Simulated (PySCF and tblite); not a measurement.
Values are calculated unless marked as measured or tabulated.
C3H6O2, numbered as in [CH3:1][CH2:2][C:3](=[O:4])[OH:5].

Search: ETKDG and KDG, MMFF94s, GFN2-xTB, 90 starts; geometries at PBE0-D3(BJ)/def2-SVP. Energies: B3LYP-D3(BJ)/def2-TZVP (IEF-PCM, chloroform), with GFN2-xTB thermal terms (modes under about 100 cm⁻¹ blended into free rotors). Symmetry numbers and mirror images are counted. Conformers within 3 kcal/mol (GFN2-xTB free energy) were kept, 8 at most. Couplings: B3LYP/pcJ-1 (gas phase; spin-dipole term only for pairs with B, N, F, Si or P). Couplings are for ¹³C, ¹H, ¹⁷O. Codes: tblite and PySCF.

Torsions listed: C1–C2–C3–O5, O4–C3–O5–H5. Of a mirror pair one member is shown.

| conformer | shape | weight % |
| --- | --- | --- |
| 1 | -177°, 0° | 80.4 |
| 2 | -51°, 0° | 19.6 |

Task: Give the couplings in each conformer and the averages at 298.15 K (pairs that fast motion interchanges averaged).

Result: 
```json
{"coupling": "¹J(C1,C2)", "pairs": "1", "1": "40.2", "2": "35.2", "average (Hz)": "39.3"}
{"coupling": "³J(C1,O4)", "pairs": "1", "1": "-1.2", "2": "-0.6", "average (Hz)": "-1.1"}
{"coupling": "³J(C1,O5)", "pairs": "1", "1": "-2.3", "2": "-0.9", "average (Hz)": "-2.0"}
{"coupling": "¹J(C1,H1)", "pairs": "3", "1": "134.8", "2": "135.2", "average (Hz)": "134.9"}
{"coupling": "²J(C1,H2)", "pairs": "2", "1": "-3.1", "2": "-4.2", "average (Hz)": "-3.4"}
{"coupling": "⁴J(C1,H5)", "pairs": "1", "1": "1.6", "2": "0.3", "average (Hz)": "1.4"}
{"coupling": "¹J(C2,C3)", "pairs": "1", "1": "58.8", "2": "60.3", "average (Hz)": "59.1"}
{"coupling": "²J(C2,O4)", "pairs": "1", "1": "-1.7", "2": "-2.4", "average (Hz)": "-1.8"}
{"coupling": "²J(C2,O5)", "pairs": "1", "1": "-19.3", "2": "-18.5", "average (Hz)": "-19.1"}
{"coupling": "²J(H1,C2)", "pairs": "3", "1": "-3.8", "2": "-3.6", "average (Hz)": "-3.8"}
{"coupling": "¹J(C2,H2)", "pairs": "2", "1": "131.5", "2": "134.9", "average (Hz)": "132.2"}
{"coupling": "³J(C2,H5)", "pairs": "1", "1": "7.1", "2": "6.6", "average (Hz)": "7.0"}
{"coupling": "¹J(C3,O4)", "pairs": "1", "1": "30.6", "2": "30.7", "average (Hz)": "30.7"}
{"coupling": "¹J(C3,O5)", "pairs": "1", "1": "33.6", "2": "34.3", "average (Hz)": "33.7"}
{"coupling": "³J(H1,C3)", "pairs": "3", "1": "6.0", "2": "6.0", "average (Hz)": "6.0"}
{"coupling": "²J(H2,C3)", "pairs": "2", "1": "-7.2", "2": "-6.5", "average (Hz)": "-7.1"}
{"coupling": "²J(C3,H5)", "pairs": "1", "1": "-6.2", "2": "-6.2", "average (Hz)": "-6.2"}
{"coupling": "³J(H2,O4)", "pairs": "2", "1": "-1.3", "2": "-1.1", "average (Hz)": "-1.3"}
{"coupling": "³J(O4,H5)", "pairs": "1", "1": "1.6", "2": "1.7", "average (Hz)": "1.6"}
{"coupling": "³J(H2,O5)", "pairs": "2", "1": "0.3", "2": "-2.6", "average (Hz)": "-0.3"}
{"coupling": "¹J(O5,H5)", "pairs": "1", "1": "-74.4", "2": "-74.7", "average (Hz)": "-74.5"}
{"coupling": "²J(H1,H1)", "pairs": "3", "1": "-14.2", "2": "-14.1", "average (Hz)": "-14.2"}
{"coupling": "³J(H1,H2)", "pairs": "6", "1": "8.5", "2": "8.8", "average (Hz)": "8.6"}
{"coupling": "²J(H2,H2)", "pairs": "1", "1": "-21.5", "2": "-15.7", "average (Hz)": "-20.4"}
```

Thermal terms of a conformer that GFN2-xTB lacks, or places elsewhere, come from the nearest GFN2-xTB minimum; such a conformer stays in the set even outside the window.

Run time: the run behind this (11 atoms in its input) took 56 s on one thread of Arm Neoverse V2. The host was shared with other jobs, which can slow a run.
